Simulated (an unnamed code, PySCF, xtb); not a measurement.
Bonds broken one at a time in the series Al Cl-SH. All species are isolated molecules in the gas phase. One relaxed conformer stands for each flexible species; it need not be the lowest. Strings in code marks are SMILES. Quantity: homolytic bond dissociation enthalpy at 298 K (no spin–orbit term). Thermal and zero-point terms are GFN2-xTB rigid-rotor harmonic values (xtb). Level 1: PBE-D3(BJ)/def2-TZVP // CAM-B3LYP-D3(BJ)/def2-TZVP (PySCF). Level 2: frozen-core CCSD(T)/cc-pVTZ // CAM-B3LYP-D3(BJ)/def2-TZVP (unnamed code).

```
case                                                                                                                                                                level 1 (kcal/mol)  level 2 (kcal/mol)
------------------------------------------------------------------------------------------------------------------------------------------------------------------  ------------------  ------------------
S–Al bond of `[SH][Al]([SH])[Cl]` (H–S–Al–Cl torsion -180°, Cl–Al–S–H torsion 0°), giving `[SH]` and `[SH][Al][Cl]` (H–S–Al–Cl torsion 180°)                                      90.8                90.3
S–Al bond of `[SH][Al]([SH])[SH]`, giving `[SH]` and `[SH][Al][SH]` (H–S–Al–S torsion -180°, S–Al–S–H torsion 0°)                                                                 90.9                90.4
S–Al bond of `[SH][Al]([Cl])[Cl]` (H–S–Al–Cl torsion 0°), giving `[Cl][Al][Cl]` and `[SH]`                                                                                        91.4                91.0
Cl–Al bond of `[Cl][Al]([Cl])[Cl]`, giving `[Cl]` and `[Cl][Al][Cl]`                                                                                                             112.8            withheld
Al–Cl bond of `[SH][Al]([Cl])[Cl]` (H–S–Al–Cl torsion 0°), giving `[Cl]` and `[SH][Al][Cl]` (H–S–Al–Cl torsion 180°)                                                             113.3               112.4
Al–Cl bond of `[SH][Al]([SH])[Cl]` (H–S–Al–Cl torsion -180°, Cl–Al–S–H torsion 0°), giving `[Cl]` and `[SH][Al][SH]` (H–S–Al–S torsion -180°, S–Al–S–H torsion 0°)               114.5               113.4
```

### Question
Fit level 2 = a + b·x to the 5 complete rows by least squares, with x = level 1 in kcal/mol. Give a, b and the rms residual, and predict the withheld value.

### Answer
Means of the 5 rows: x̄ = 100.18, ȳ = 99.5 kcal/mol. Σ(x − x̄)² = 628.39 and Σ(x − x̄)(y − ȳ) = 613.67, so b = 0.977 and a = ȳ − b·x̄ = 1.62 kcal/mol. The rms residual is 0.07 kcal/mol. At x = 112.8 the line gives 111.8 kcal/mol. The run for Cl–Al bond of `[Cl][Al]([Cl])[Cl]`, giving `[Cl]` and `[Cl][Al][Cl]` gave 112.0 kcal/mol, so the line is off by 0.2 kcal/mol, more than twice the rms residual.

Codes: unnamed code, PySCF, xtb.
